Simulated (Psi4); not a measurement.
# C3H4O (cyclopropanone) at CCSD/6-311+G(d,p)

Aim: the vertical ionisation energy of C3H4O (cyclopropanone) at CCSD/6-311+G**, from 2 runs. 

The results are computed with Psi4 1.11.

1 further run of the same task is left out (it didn't finish).

### Step 1. The structure to begin with

C3H4O: 8 atoms, total charge 0, spin state singlet. As SMILES, `O=C1CC1`. The coordinates come from a PBE0-D4/def2-TZVP relaxation.

Bond lengths: O1–C2 1.191 Å, C2–C3 1.461 Å, C2–C4 1.461 Å, C3–C4 1.559 Å, C3–H5 1.085 Å, C3–H6 1.085 Å, C4–H7 1.085 Å, C4–H8 1.085 Å. Some angles: O1–C2–C3 147.8°, O1–C2–C4 147.8°, C3–C2–C4 64.5°, C2–C3–C4 57.8°, C2–C4–C3 57.8°, C2–C3–H5 118.8°, C2–C3–H6 118.8°, C4–C3–H5 117.6°, C4–C3–H6 117.6°, C2–C4–H7 118.8°.

### Step 2. A single-point energy at CCSD/6-311+G(d,p)

File c3h4o.inp:

```
memory 1.6 GB

molecule system {
  0 1
  O
  C 1 R2
  C 2 R3 1 A3
  C 2 R4 1 A4 3 D4
  H 3 R5 2 A5 1 D5
  H 3 R6 5 A6 2 D6
  H 4 R7 2 A7 1 D7
  H 4 R8 7 A8 2 D8

  R2 = 1.190653
  R3 = 1.461261
  A3 = 147.75603
  R4 = 1.461262
  A4 = 147.7567
  D4 = -179.99407
  R5 = 1.085098
  A5 = 118.76222
  D5 = -73.80083
  R6 = 1.085103
  A6 = 114.67338
  D6 = -148.88445
  R7 = 1.085092
  A7 = 118.75798
  D7 = 73.80164
  R8 = 1.085099
  A8 = 114.67387
  D8 = 148.88552
  units angstrom
  symmetry c1
  no_reorient
  no_com
}

set basis 6-311+G**
set reference rhf
set puream true
set e_convergence 1e-09
set d_convergence 1e-08
set scf_type pk
set num_frozen_docc 4

energy_value, wavefunction = energy("ccsd", return_wfn=True)
```

The run is started by

```
$ psi4 -i c3h4o.inp -o c3h4o.out -n 1
```

c3h4o.out:

```text
Psi4 1.11 release

   => Loading Basis Set <=

    Name: 6-311+G**
    Role: ORBITAL
    Keyword: BASIS

         ---------------------------------------------------------
                                   SCF
                              RHF Reference
                        1 Threads,   1525 MiB Core
         ---------------------------------------------------------

  ==> Geometry <==

    Molecular point group: c1
    Full point group: C1

    Geometry (in Angstrom), charge = 0, multiplicity = 1:

       Center              X                  Y                   Z               Mass
    ------------   -----------------  -----------------  -----------------  -----------------
         O            0.000020415543     0.000003760234    -1.490681762184    15.994914619570
         C            0.000020415543     0.000003760234    -0.300028762184    12.000000000000
         C            0.000020415543    -0.779616253792     0.935882376956    12.000000000000
         C           -0.000060272148     0.779609851165     0.935892339309    12.000000000000
         H           -0.913436977689    -1.282627423753     1.235904081585     1.007825032230
         H            0.913560960238    -1.282470708561     1.235931691446     1.007825032230
         H           -0.913605518504     1.282480821498     1.235859868421     1.007825032230
         H            0.913389007855     1.282589095678     1.235995875199     1.007825032230

  Running in c1 symmetry.

  Rotational constants: A =      0.68576  B =      0.25098  C =      0.19828 [cm^-1]
  Rotational constants: A =  20558.66023  B =   7524.31321  C =   5944.21193 [MHz]
  Nuclear repulsion =  109.322705199226959

  Charge       = 0
  Multiplicity = 1
  Electrons    = 30
  Nalpha       = 15
  Nbeta        = 15

  ==> Algorithm <==

  SCF Algorithm Type is PK.
  DIIS enabled.
  MOM disabled.
  Fractional occupation disabled.
  Guess Type is SAD.
  Energy threshold   = 1.00e-09
  Density threshold  = 1.00e-08
  Integral threshold = 1.00e-12

  ==> Primary Basis <==

  Basis Set: 6-311+G**
    Blend: 6-311+G**
    Number of shells: 56
    Number of basis functions: 112
    Number of Cartesian functions: 116
    Spherical Harmonics?: true
    Max angular momentum: 2

  ==> Integral Setup <==

  Using in-core PK algorithm.
   Calculation information:
      Number of atoms:                   8
      Number of AO shells:              56
      Number of primitives:            100
      Number of atomic orbitals:       116
      Number of basis functions:       112

      Integral cutoff                 1.00e-12
      Number of threads:                 1

  Performing in-core PK
  Using 40049912 doubles for integral storage.
  We computed 1223639 shell quartets total.
  Whereas there are 1274406 unique shell quartets.

  ==> DiskJK: Disk-Based J/K Matrices <==

    J tasked:                  Yes
    K tasked:                  Yes
    wK tasked:                  No
    Memory [MiB]:             1144
    Schwarz Cutoff:          1E-12

  Minimum eigenvalue in the overlap matrix is 8.2365943836E-05.
  Reciprocal condition number of the overlap matrix is 8.9396035733E-06.
    Using symmetric orthogonalization.

  ==> Pre-Iterations <==

  SCF Guess: Superposition of Atomic Densities via on-the-fly atomic UHF (no occupation information).

   -------------------------
    Irrep   Nso     Nmo
   -------------------------
     A        112     112
   -------------------------
    Total     112     112
   -------------------------

  ==> Iterations <==

                        Total Energy        Delta E     RMS |[F,P]|

   @RHF iter SAD:  -190.17351990247650   -1.90174e+02   0.00000e+00
   @RHF iter   1:  -190.65706678828943   -4.83547e-01   4.30001e-03 DIIS/ADIIS
   @RHF iter   2:  -190.74937177620856   -9.23050e-02   2.41206e-03 DIIS/ADIIS
   @RHF iter   3:  -190.77446943388793   -2.50977e-02   5.15876e-04 DIIS/ADIIS
   @RHF iter   4:  -190.77653294326834   -2.06351e-03   2.29343e-04 DIIS/ADIIS
   @RHF iter   5:  -190.77701310814251   -4.80165e-04   4.46818e-05 DIIS
   @RHF iter   6:  -190.77705747247421   -4.43643e-05   1.84650e-05 DIIS
   @RHF iter   7:  -190.77706311349655   -5.64102e-06   5.73010e-06 DIIS
   @RHF iter   8:  -190.77706369532933   -5.81833e-07   1.40408e-06 DIIS
   @RHF iter   9:  -190.77706372397628   -2.86470e-08   3.92521e-07 DIIS
   @RHF iter  10:  -190.77706372697719   -3.00091e-09   1.06673e-07 DIIS
   @RHF iter  11:  -190.77706372718529   -2.08104e-10   1.66440e-08 DIIS
   @RHF iter  12:  -190.77706372719135   -6.05382e-12   2.97439e-09 DIIS
  Energy and wave function converged.

  ==> Post-Iterations <==

    Orbital Energies [Eh]
    ---------------------

    Doubly Occupied:

       1A    -20.570537     2A    -11.350947     3A    -11.256988
       4A    -11.256481     5A     -1.411302     6A     -1.162137
       7A     -0.867789     8A     -0.761652     9A     -0.680086
      10A     -0.677096    11A     -0.615906    12A     -0.550696
      13A     -0.521105    14A     -0.471568    15A     -0.390238

    Virtual:

      16A      0.067172    17A      0.078575    18A      0.088073
      19A      0.096194    20A      0.122647    21A      0.125162
      22A      0.130583    23A      0.130742    24A      0.150846
      25A      0.150924    26A      0.172527    27A      0.205169
      28A      0.209684    29A      0.290721    30A      0.321111
      31A      0.321434    32A      0.340339    33A      0.344679
      34A      0.363150    35A      0.376857    36A      0.381971
      37A      0.430883    38A      0.430915    39A      0.452848
      40A      0.534981    41A      0.580691    42A      0.607438
      43A      0.635821    44A      0.660315    45A      0.719387
      46A      0.748033    47A      0.812832    48A      0.825611
      49A      0.842204    50A      0.846001    51A      0.853215
      52A      0.872800    53A      0.904696    54A      1.039257
      55A      1.089727    56A      1.194975    57A      1.295489
      58A      1.406520    59A      1.411848    60A      1.415848
      61A      1.453224    62A      1.520422    63A      1.555230
      64A      1.628369    65A      1.687062    66A      1.724319
      67A      1.736660    68A      1.792544    69A      1.793294
      70A      1.923794    71A      1.937433    72A      1.962387
      73A      2.001442    74A      2.060485    75A      2.188505
      76A      2.218907    77A      2.253343    78A      2.296086
      79A      2.390011    80A      2.514642    81A      2.515557
      82A      2.544060    83A      2.787366    84A      2.790390
      85A      2.816555    86A      2.863234    87A      2.886534
      88A      2.950959    89A      3.034310    90A      3.076206
      91A      3.172583    92A      3.214224    93A      3.296248
      94A      3.298119    95A      3.311600    96A      3.325474
      97A      3.751857    98A      3.761033    99A      3.830071
     100A      4.023987   101A      4.049971   102A      4.165140
     103A      4.219216   104A      4.317075   105A      4.930001
     106A      5.622690   107A      5.770574   108A      6.238175
     109A     25.022303   110A     25.046571   111A     25.210913
     112A     51.698188

    Final Occupation by Irrep:
              A
    DOCC [    15 ]
    NA   [    15 ]
    NB   [    15 ]

  @RHF Final Energy:  -190.77706372719135

   => Energetics <=

    Nuclear Repulsion Energy =            109.3227051992269594
    One-Electron Energy =                -475.1104831035896154
    Two-Electron Energy =                 175.0107141771713088
    Total Energy =                       -190.7770637271913472

Computation Completed

Properties will be evaluated at   0.000000,   0.000000,   0.000000 [a0]

Properties computed using the SCF density matrix

 Multipole Moments:

 ------------------------------------------------------------------------------------
     Multipole            Electronic (a.u.)      Nuclear  (a.u.)        Total (a.u.)
 ------------------------------------------------------------------------------------

 L = 1.  Multiply by 2.5417464519 to convert [e a0] to [Debye]
 Dipole X            :          0.0000749           -0.0000866           -0.0000117
 Dipole Y            :          0.0000260           -0.0000264           -0.0000005
 Dipole Z            :         -3.2698513            4.6273972            1.3575459
 Magnitude           :                                                    1.3575459

 ------------------------------------------------------------------------------------

	total time  =          4 seconds =       0.07 minutes
 MINTS: Wrapper to libmints.

   Calculation information:
      Number of threads:                 1
      Number of atoms:                   8
      Number of AO shells:              56
      Number of SO shells:              56
      Number of primitives:            100
      Number of atomic orbitals:       116
      Number of basis functions:       112

      Number of irreps:                  1
      Integral cutoff                 1.00e-12
      Number of functions per irrep: [ 112 ]

 OEINTS: Overlap, kinetic, potential, dipole, and quadrupole integrals
         stored in file 35.

      Computing two-electron integrals...done
      Computed 17882275 non-zero two-electron integrals.
        Stored in file 33.

	Wfn Parameters:
	--------------------
	Wavefunction         = CCSD
	Number of irreps     = 1
	Number of MOs        = 112
	Number of active MOs = 108
	AO-Basis             = NONE
	Semicanonical        = false
	Reference            = RHF
	Print Level          = 1

	IRREP	# MOs	# FZDC	# DOCC	# SOCC	# VIRT	# FZVR
	-----	-----	------	------	------	------	------
	 A	   112	    4	    11	    0	    97	    0
	Transforming integrals...
	IWL integrals will be deleted.
	(OO|OO)...
	Presorting SO-basis two-electron integrals.
	Sorting File: SO Ints (nn|nn) nbuckets = 1
	Constructing frozen core operators
	Starting first half-transformation.
	Sorting half-transformed integrals.
	First half integral transformation complete.
	Starting second half-transformation.
	Two-electron integral transformation complete.
	(OO|OV)...
	Starting second half-transformation.
	Two-electron integral transformation complete.
	(OO|VV)...
	Starting second half-transformation.
	Two-electron integral transformation complete.
	(OV|OO)...
	Starting first half-transformation.
	Sorting half-transformed integrals.
	First half integral transformation complete.
	Starting second half-transformation.
	Two-electron integral transformation complete.
	(OV|OV)...
	Starting second half-transformation.
	Two-electron integral transformation complete.
	(OV|VV)...
	Starting second half-transformation.
	Two-electron integral transformation complete.
	(VV|OO)...
	Starting first half-transformation.
	Sorting half-transformed integrals.
	First half integral transformation complete.
	Starting second half-transformation.
	Two-electron integral transformation complete.
	(VV|OV)...
	Starting second half-transformation.
	Two-electron integral transformation complete.
	(VV|VV)...
	Starting second half-transformation.
	Two-electron integral transformation complete.
	Frozen core energy     =   -207.11596406813854

	Size of irrep 0 of <ab|cd> integrals:     88.529 (MW) /    708.234 (MB)
	Total:                                    88.529 (MW) /    708.234 (MB)

	Size of irrep 0 of <ia|bc> integrals:     10.039 (MW) /     80.315 (MB)
	Total:                                    10.039 (MW) /     80.315 (MB)

	Size of irrep 0 of tijab amplitudes:       1.138 (MW) /      9.108 (MB)
	Total:                                     1.138 (MW) /      9.108 (MB)

	Nuclear Rep. energy          =    109.32270519922696
	SCF energy                   =   -190.77706372719135
	One-electron energy          =   -169.74845936849078
	Two-electron energy          =     76.76465451021024
	Reference energy             =   -190.77706372719211

	total time  =         11 seconds =       0.18 minutes
            **************************
            *                        *
            *        CCENERGY        *
            *                        *
            **************************

    Nuclear Rep. energy (wfn)     =  109.322705199226959
    SCF energy          (wfn)     = -190.777063727191347
    Reference energy    (file100) = -190.777063727192115

    Input parameters:
    -----------------
    Wave function   =     CCSD
    Reference wfn   =     RHF
    Brueckner       =     No
    Memory (Mbytes) =     1600.0
    Maxiter         =     50
    R_Convergence   =     1.0e-07
    E_Convergence   =     1.0e-09
    Restart         =     Yes
    DIIS            =     Yes
    AO Basis        =     NONE
    ABCD            =     NEW
    Cache Level     =     2
    Cache Type      =     LOW
    Print Level     =     1
    Num. of threads =     1
    # Amps to Print =     10
    Print MP2 Amps? =     No
    Analyze T2 Amps =     No
    Print Pair Ener =     No
    Local CC        =     No
    SCS-MP2         =     False
    SCSN-MP2        =     False
    SCS-CCSD        =     False

MP2 correlation energy -0.6190787446351482
                Solving CC Amplitude Equations
                ------------------------------
  Iter             Energy              RMS        T1Diag      D1Diag    New D1Diag    D2Diag
  ----     ---------------------    ---------   ----------  ----------  ----------   --------
     0        -0.619078744635148    0.000e+00    0.000000    0.000000    0.000000    0.153499
     1        -0.620949092016309    8.060e-02    0.012292    0.039966    0.039966    0.149222
     2        -0.638861168788060    3.026e-02    0.011755    0.038862    0.038862    0.162426
     3        -0.644001324199770    1.363e-02    0.014146    0.048067    0.048067    0.168264
     4        -0.643696943101652    3.306e-03    0.014529    0.050034    0.050034    0.169957
     5        -0.643808512418457    1.496e-03    0.014745    0.051187    0.051187    0.170917
     6        -0.643834432933533    4.411e-04    0.014797    0.051551    0.051551    0.171111
     7        -0.643821020459741    1.854e-04    0.014807    0.051659    0.051659    0.171144
     8        -0.643818889038548    6.378e-05    0.014810    0.051696    0.051696    0.171154
     9        -0.643821238068627    2.427e-05    0.014811    0.051710    0.051710    0.171158
    10        -0.643819844027644    9.763e-06    0.014811    0.051713    0.051713    0.171157
    11        -0.643819989732338    3.251e-06    0.014811    0.051713    0.051713    0.171158
    12        -0.643819803178471    1.234e-06    0.014811    0.051713    0.051713    0.171158
    13        -0.643819790049429    5.040e-07    0.014811    0.051713    0.051713    0.171158
    14        -0.643819791503207    1.469e-07    0.014811    0.051713    0.051713    0.171158
    15        -0.643819792303380    7.450e-08    0.014811    0.051713    0.051713    0.171158
    16        -0.643819791591681    2.082e-08    0.014811    0.051713    0.051713    0.171158

    Iterations converged.

    Largest TIA Amplitudes:
              8   8        -0.0240813013
              8   4        -0.0204532707
              4   8        -0.0194171301
              4   4        -0.0189980963
             10  23        -0.0163387465
              8   2        -0.0160759468
              8  29        -0.0130361364
             10  15        -0.0127785631
              6  23        -0.0120788139
              8  41         0.0104068642

    Largest TIjAb Amplitudes:
      8   8   4   4        -0.0467876857
      9   9  15  15        -0.0443208948
      8   8   4   8        -0.0345365336
      8   8   8   4        -0.0345365336
      8   8   8   8        -0.0280218109
      9   9  15  31         0.0256867762
      9   9  31  15         0.0256867762
      9   9  31  31        -0.0227634474
      8   8   4  19        -0.0226655290
      8   8  19   4        -0.0226655290

    SCF energy       (wfn)                    = -190.777063727191347
    Reference energy (file100)                = -190.777063727192115

    Opposite-spin MP2 correlation energy      =   -0.461242616506552
    Same-spin MP2 correlation energy          =   -0.157836128128596
    Singles MP2 correlation energy            =   -0.000000000000000
    MP2 correlation energy                    =   -0.619078744635148
      * MP2 total energy                      = -191.396142471827261

    Opposite-spin CCSD correlation energy     =   -0.503766927099470
    Same-spin CCSD correlation energy         =   -0.140052864492212
    Singles CCSD correlation energy           =    0.000000000000000
    CCSD correlation energy                   =   -0.643819791591681
      * CCSD total energy                     = -191.420883518783796

    Psi4 run time: 0:01:10.40
```

Run time: 72 s. Hardware: 1 thread of Intel Xeon 6975P-C (Granite Rapids), shared host; peak memory 1.5 GiB.

(Continued in part 2 of 2.)
